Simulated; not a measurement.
**Molecular dynamics of C$_{3}$H$_{5}$N$_{2}$O, charge -1**

Input:

```yaml
crystal:
  periodic: [false, false, false]
  atoms:
    - { symbol: O, position_ang: [0.136692, 0.562711, -2.956426] }
    - { symbol: H, position_ang: [-0.829084, 0.661218, -3.160278] }
    - { symbol: C, position_ang: [-1.107596, -0.367842, 0.54695] }
    - { symbol: C, position_ang: [-0.09769, 0.002857, -0.308143] }
    - { symbol: "N", position_ang: [0.976183, 0.070236, 0.608081] }
    - { symbol: C, position_ang: [0.549458, -0.25345, 1.899118] }
    - { symbol: "N", position_ang: [-0.729582, -0.53026, 1.905651] }
    - { symbol: H, position_ang: [-2.140437, -0.544585, 0.290901] }
    - { symbol: H, position_ang: [0.083493, 0.342439, -1.95592] }
    - { symbol: H, position_ang: [1.940441, 0.318449, 0.380682] }
    - { symbol: H, position_ang: [1.218222, -0.261674, 2.749384] }
total_charge: -1
basis:
  gaussian: { orbitals: STO-3G }
hamiltonian:
  xc: hf
md:
  timestep: 0.5
  n_steps: 250
  ensemble: nvt_langevin
  temperature: 1000.0
  initial_velocities: maxwell_boltzmann
  seed: 286711
  friction: 0.001
scf:
  lower_state_search: "off"
```

Run as:

```bash
$ dft run input.yaml --threads 1 --pin off --max-ram 2048MiB --backend cpu --events-out ev --progress --plain --runs-dir out
```

It starts from a relaxed structure.

Output, in part (one step line in 3, the closing report, with atoms numbered from 0):

```
md step     0: t =     0.00 fs  T =   909.1 K  F+E_penalty+E_count = -8060.20091467 eV  E_kin = 1.292600 eV  (20 SCF iters)
md step     3: t =     1.50 fs  T =   749.5 K  F+E_penalty+E_count = -8059.97524263 eV  E_kin = 1.065688 eV  (22 SCF iters)
md step     6: t =     3.00 fs  T =   485.8 K  F+E_penalty+E_count = -8059.59685325 eV  E_kin = 0.690721 eV  (22 SCF iters)
md step     9: t =     4.50 fs  T =   387.2 K  F+E_penalty+E_count = -8059.47074049 eV  E_kin = 0.550495 eV  (22 SCF iters)
md step    12: t =     6.00 fs  T =   451.3 K  F+E_penalty+E_count = -8059.55431450 eV  E_kin = 0.641651 eV  (22 SCF iters)
md step    15: t =     7.50 fs  T =   573.0 K  F+E_penalty+E_count = -8059.75300209 eV  E_kin = 0.814769 eV  (22 SCF iters)
md step    18: t =     9.00 fs  T =   660.6 K  F+E_penalty+E_count = -8059.85172869 eV  E_kin = 0.939215 eV  (22 SCF iters)
md step    21: t =    10.50 fs  T =   531.2 K  F+E_penalty+E_count = -8059.69860853 eV  E_kin = 0.755281 eV  (22 SCF iters)
md step    24: t =    12.00 fs  T =   469.2 K  F+E_penalty+E_count = -8059.60260913 eV  E_kin = 0.667163 eV  (22 SCF iters)
md step    27: t =    13.50 fs  T =   504.6 K  F+E_penalty+E_count = -8059.69698764 eV  E_kin = 0.717521 eV  (22 SCF iters)
md step    30: t =    15.00 fs  T =   573.3 K  F+E_penalty+E_count = -8059.76345713 eV  E_kin = 0.815175 eV  (22 SCF iters)
md step    33: t =    16.50 fs  T =   609.6 K  F+E_penalty+E_count = -8059.80817665 eV  E_kin = 0.866697 eV  (22 SCF iters)
md step    36: t =    18.00 fs  T =   651.6 K  F+E_penalty+E_count = -8059.83680613 eV  E_kin = 0.926527 eV  (22 SCF iters)
md step    39: t =    19.50 fs  T =   544.9 K  F+E_penalty+E_count = -8059.68724419 eV  E_kin = 0.774740 eV  (22 SCF iters)
md step    42: t =    21.00 fs  T =   444.6 K  F+E_penalty+E_count = -8059.55321453 eV  E_kin = 0.632147 eV  (22 SCF iters)
md step    45: t =    22.50 fs  T =   459.4 K  F+E_penalty+E_count = -8059.56647252 eV  E_kin = 0.653210 eV  (22 SCF iters)
md step    48: t =    24.00 fs  T =   506.9 K  F+E_penalty+E_count = -8059.61594279 eV  E_kin = 0.720735 eV  (22 SCF iters)
md step    51: t =    25.50 fs  T =   600.7 K  F+E_penalty+E_count = -8059.75387324 eV  E_kin = 0.854042 eV  (22 SCF iters)
md step    54: t =    27.00 fs  T =   694.0 K  F+E_penalty+E_count = -8059.90997329 eV  E_kin = 0.986738 eV  (22 SCF iters)
md step    57: t =    28.50 fs  T =   648.9 K  F+E_penalty+E_count = -8059.83762260 eV  E_kin = 0.922677 eV  (22 SCF iters)
md step    60: t =    30.00 fs  T =   574.8 K  F+E_penalty+E_count = -8059.74270813 eV  E_kin = 0.817237 eV  (22 SCF iters)
md step    63: t =    31.50 fs  T =   512.0 K  F+E_penalty+E_count = -8059.66560713 eV  E_kin = 0.728050 eV  (22 SCF iters)
md step    66: t =    33.00 fs  T =   461.1 K  F+E_penalty+E_count = -8059.55475636 eV  E_kin = 0.655581 eV  (22 SCF iters)
md step    69: t =    34.50 fs  T =   526.9 K  F+E_penalty+E_count = -8059.64944544 eV  E_kin = 0.749223 eV  (22 SCF iters)
md step    72: t =    36.00 fs  T =   598.3 K  F+E_penalty+E_count = -8059.76150547 eV  E_kin = 0.850695 eV  (22 SCF iters)
md step    75: t =    37.50 fs  T =   521.0 K  F+E_penalty+E_count = -8059.59841518 eV  E_kin = 0.740804 eV  (22 SCF iters)
md step    78: t =    39.00 fs  T =   446.8 K  F+E_penalty+E_count = -8059.47924378 eV  E_kin = 0.635268 eV  (22 SCF iters)
md step    81: t =    40.50 fs  T =   465.4 K  F+E_penalty+E_count = -8059.49831735 eV  E_kin = 0.661715 eV  (22 SCF iters)
md step    84: t =    42.00 fs  T =   481.1 K  F+E_penalty+E_count = -8059.51813793 eV  E_kin = 0.684076 eV  (22 SCF iters)
md step    87: t =    43.50 fs  T =   655.3 K  F+E_penalty+E_count = -8059.74974167 eV  E_kin = 0.931677 eV  (22 SCF iters)
md step    90: t =    45.00 fs  T =   814.9 K  F+E_penalty+E_count = -8059.91301879 eV  E_kin = 1.158626 eV  (22 SCF iters)
md step    93: t =    46.50 fs  T =   691.0 K  F+E_penalty+E_count = -8059.68428177 eV  E_kin = 0.982454 eV  (22 SCF iters)
md step    96: t =    48.00 fs  T =   575.1 K  F+E_penalty+E_count = -8059.49776907 eV  E_kin = 0.817648 eV  (22 SCF iters)
md step    99: t =    49.50 fs  T =   599.2 K  F+E_penalty+E_count = -8059.54400546 eV  E_kin = 0.851976 eV  (22 SCF iters)
md step   102: t =    51.00 fs  T =   608.6 K  F+E_penalty+E_count = -8059.56803300 eV  E_kin = 0.865391 eV  (22 SCF iters)
md step   105: t =    52.50 fs  T =   671.5 K  F+E_penalty+E_count = -8059.69545812 eV  E_kin = 0.954839 eV  (22 SCF iters)
md step   108: t =    54.00 fs  T =   762.5 K  F+E_penalty+E_count = -8059.78615418 eV  E_kin = 1.084189 eV  (22 SCF iters)
md step   111: t =    55.50 fs  T =   600.3 K  F+E_penalty+E_count = -8059.55091895 eV  E_kin = 0.853530 eV  (22 SCF iters)
md step   114: t =    57.00 fs  T =   523.4 K  F+E_penalty+E_count = -8059.42424343 eV  E_kin = 0.744165 eV  (22 SCF iters)
md step   117: t =    58.50 fs  T =   610.8 K  F+E_penalty+E_count = -8059.56252021 eV  E_kin = 0.868484 eV  (22 SCF iters)
md step   120: t =    60.00 fs  T =   655.1 K  F+E_penalty+E_count = -8059.61036977 eV  E_kin = 0.931436 eV  (22 SCF iters)
md step   123: t =    61.50 fs  T =   719.0 K  F+E_penalty+E_count = -8059.69796891 eV  E_kin = 1.022298 eV  (22 SCF iters)
md step   126: t =    63.00 fs  T =   753.0 K  F+E_penalty+E_count = -8059.75339466 eV  E_kin = 1.070666 eV  (22 SCF iters)
md step   129: t =    64.50 fs  T =   653.0 K  F+E_penalty+E_count = -8059.58358246 eV  E_kin = 0.928470 eV  (22 SCF iters)
md step   132: t =    66.00 fs  T =   594.2 K  F+E_penalty+E_count = -8059.51101044 eV  E_kin = 0.844812 eV  (22 SCF iters)
md step   135: t =    67.50 fs  T =   640.7 K  F+E_penalty+E_count = -8059.57338014 eV  E_kin = 0.910976 eV  (22 SCF iters)
md step   138: t =    69.00 fs  T =   565.2 K  F+E_penalty+E_count = -8059.44608398 eV  E_kin = 0.803677 eV  (22 SCF iters)
md step   141: t =    70.50 fs  T =   590.9 K  F+E_penalty+E_count = -8059.44839583 eV  E_kin = 0.840243 eV  (22 SCF iters)
md step   144: t =    72.00 fs  T =   763.8 K  F+E_penalty+E_count = -8059.67946300 eV  E_kin = 1.085967 eV  (22 SCF iters)
md step   147: t =    73.50 fs  T =   784.3 K  F+E_penalty+E_count = -8059.67501316 eV  E_kin = 1.115110 eV  (22 SCF iters)
md step   150: t =    75.00 fs  T =   740.6 K  F+E_penalty+E_count = -8059.63360888 eV  E_kin = 1.052968 eV  (22 SCF iters)
md step   153: t =    76.50 fs  T =   785.9 K  F+E_penalty+E_count = -8059.69310589 eV  E_kin = 1.117464 eV  (22 SCF iters)
md step   156: t =    78.00 fs  T =   707.1 K  F+E_penalty+E_count = -8059.55273997 eV  E_kin = 1.005358 eV  (22 SCF iters)
md step   159: t =    79.50 fs  T =   704.9 K  F+E_penalty+E_count = -8059.54654253 eV  E_kin = 1.002316 eV  (22 SCF iters)
md step   162: t =    81.00 fs  T =   814.2 K  F+E_penalty+E_count = -8059.71393822 eV  E_kin = 1.157694 eV  (22 SCF iters)
md step   165: t =    82.50 fs  T =   712.2 K  F+E_penalty+E_count = -8059.55556318 eV  E_kin = 1.012607 eV  (22 SCF iters)
md step   168: t =    84.00 fs  T =   615.8 K  F+E_penalty+E_count = -8059.43135650 eV  E_kin = 0.875572 eV  (22 SCF iters)
md step   171: t =    85.50 fs  T =   656.0 K  F+E_penalty+E_count = -8059.48939988 eV  E_kin = 0.932781 eV  (22 SCF iters)
md step   174: t =    87.00 fs  T =   661.0 K  F+E_penalty+E_count = -8059.46980376 eV  E_kin = 0.939897 eV  (22 SCF iters)
md step   177: t =    88.50 fs  T =   718.5 K  F+E_penalty+E_count = -8059.62399068 eV  E_kin = 1.021559 eV  (22 SCF iters)
md step   180: t =    90.00 fs  T =   857.4 K  F+E_penalty+E_count = -8059.83768790 eV  E_kin = 1.219116 eV  (22 SCF iters)
md step   183: t =    91.50 fs  T =   727.9 K  F+E_penalty+E_count = -8059.66957066 eV  E_kin = 1.035005 eV  (22 SCF iters)
md step   186: t =    93.00 fs  T =   615.3 K  F+E_penalty+E_count = -8059.51824432 eV  E_kin = 0.874883 eV  (22 SCF iters)
md step   189: t =    94.50 fs  T =   669.4 K  F+E_penalty+E_count = -8059.56706510 eV  E_kin = 0.951785 eV  (22 SCF iters)
md step   192: t =    96.00 fs  T =   695.5 K  F+E_penalty+E_count = -8059.57563311 eV  E_kin = 0.988860 eV  (22 SCF iters)
md step   195: t =    97.50 fs  T =   722.7 K  F+E_penalty+E_count = -8059.64702157 eV  E_kin = 1.027618 eV  (22 SCF iters)
md step   198: t =    99.00 fs  T =   695.7 K  F+E_penalty+E_count = -8059.66168493 eV  E_kin = 0.989146 eV  (22 SCF iters)
md step   201: t =   100.50 fs  T =   502.5 K  F+E_penalty+E_count = -8059.38470586 eV  E_kin = 0.714418 eV  (22 SCF iters)
md step   204: t =   102.00 fs  T =   459.2 K  F+E_penalty+E_count = -8059.32096623 eV  E_kin = 0.652888 eV  (22 SCF iters)
md step   207: t =   103.50 fs  T =   648.2 K  F+E_penalty+E_count = -8059.55307717 eV  E_kin = 0.921703 eV  (22 SCF iters)
md step   210: t =   105.00 fs  T =   682.0 K  F+E_penalty+E_count = -8059.61254155 eV  E_kin = 0.969686 eV  (22 SCF iters)
md step   213: t =   106.50 fs  T =   704.2 K  F+E_penalty+E_count = -8059.61844520 eV  E_kin = 1.001288 eV  (22 SCF iters)
md step   216: t =   108.00 fs  T =   784.3 K  F+E_penalty+E_count = -8059.66746549 eV  E_kin = 1.115212 eV  (22 SCF iters)
md step   219: t =   109.50 fs  T =   648.9 K  F+E_penalty+E_count = -8059.47422901 eV  E_kin = 0.922710 eV  (22 SCF iters)
md step   222: t =   111.00 fs  T =   637.3 K  F+E_penalty+E_count = -8059.45427313 eV  E_kin = 0.906135 eV  (22 SCF iters)
md step   225: t =   112.50 fs  T =   749.9 K  F+E_penalty+E_count = -8059.60778196 eV  E_kin = 1.066201 eV  (22 SCF iters)
md step   228: t =   114.00 fs  T =   678.4 K  F+E_penalty+E_count = -8059.48431310 eV  E_kin = 0.964551 eV  (22 SCF iters)
md step   231: t =   115.50 fs  T =   709.6 K  F+E_penalty+E_count = -8059.54060836 eV  E_kin = 1.008968 eV  (22 SCF iters)
md step   234: t =   117.00 fs  T =   803.0 K  F+E_penalty+E_count = -8059.69737992 eV  E_kin = 1.141738 eV  (22 SCF iters)
md step   237: t =   118.50 fs  T =   680.4 K  F+E_penalty+E_count = -8059.49772882 eV  E_kin = 0.967364 eV  (22 SCF iters)
md step   240: t =   120.00 fs  T =   621.0 K  F+E_penalty+E_count = -8059.43489892 eV  E_kin = 0.882924 eV  (22 SCF iters)
md step   243: t =   121.50 fs  T =   661.5 K  F+E_penalty+E_count = -8059.49949887 eV  E_kin = 0.940624 eV  (22 SCF iters)
md step   246: t =   123.00 fs  T =   575.6 K  F+E_penalty+E_count = -8059.39068845 eV  E_kin = 0.818418 eV  (23 SCF iters)
md step   249: t =   124.50 fs  T =   705.2 K  F+E_penalty+E_count = -8059.56382099 eV  E_kin = 1.002725 eV  (22 SCF iters)
md step   250: t =   125.00 fs  T =   799.6 K  F+E_penalty+E_count = -8059.68631094 eV  E_kin = 1.136945 eV  (22 SCF iters)
Total energy: -8059.68631094 eV, -296.1880088753 hartree
Atom 0 at     1.145775     0.302932    -2.688775 Å, force    -0.454131    -0.757262     1.412896 eV/Å
Atom 1 at     0.598480    -0.522189    -2.806734 Å, force     0.204252     0.105425    -0.703780 eV/Å
Atom 2 at    -1.149063     0.460780     0.060483 Å, force    -0.544222    -1.381268     3.167563 eV/Å
Atom 3 at     0.164464     0.380054    -0.188460 Å, force     1.769557    -2.210420    -0.385394 eV/Å
Atom 4 at     0.542444    -0.711477     0.695313 Å, force    -1.298118     1.217543     0.286252 eV/Å
Atom 5 at    -0.558802    -1.060027     1.532771 Å, force    -0.404076     2.644579    -3.173792 eV/Å
Atom 6 at    -1.635927    -0.361576     1.190690 Å, force     1.822259    -0.172357    -0.957404 eV/Å
Atom 7 at    -1.812375     1.137630    -0.377708 Å, force    -1.331213     1.036659    -0.572341 eV/Å
Atom 8 at     0.924832     0.386622    -1.672604 Å, force     0.247287     0.941805    -0.905089 eV/Å
Atom 9 at     1.468713    -1.143843     0.696552 Å, force    -0.095295    -0.078453     0.431022 eV/Å
Atom 10 at    -0.484515    -1.765415     2.300441 Å, force     0.083701    -1.346253     1.400067 eV/Å
Dipole moment:     0.229154    -0.582466     0.444062 e Å
```

The run went to its last step. The mean temperature of the second half is 32 % below the set value. A run of 0.12 ps of so small a system gives no equilibrium averages. Limits of this set-up: minimal basis, an anion without diffuse functions, the dipole of an ion depends on the origin.

The same pairs are bonded in the first frame and the last. Pairs count as bonded within 1.25 times the sum of covalent radii (0.12 Å more for H–H).

Last frame:

```xyz
11
Properties=species:S:1:pos:R:3
O 1.146 0.303 -2.689
H 0.599 -0.522 -2.807
C -1.149 0.461 0.060
C 0.165 0.380 -0.189
N 0.542 -0.712 0.695
C -0.559 -1.060 1.533
N -1.636 -0.362 1.191
H -1.812 1.138 -0.378
H 0.925 0.387 -1.673
H 1.469 -1.144 0.697
H -0.484 -1.765 2.300
```

Time of the run: 2.8 min on 1 CPU thread of a shared host.
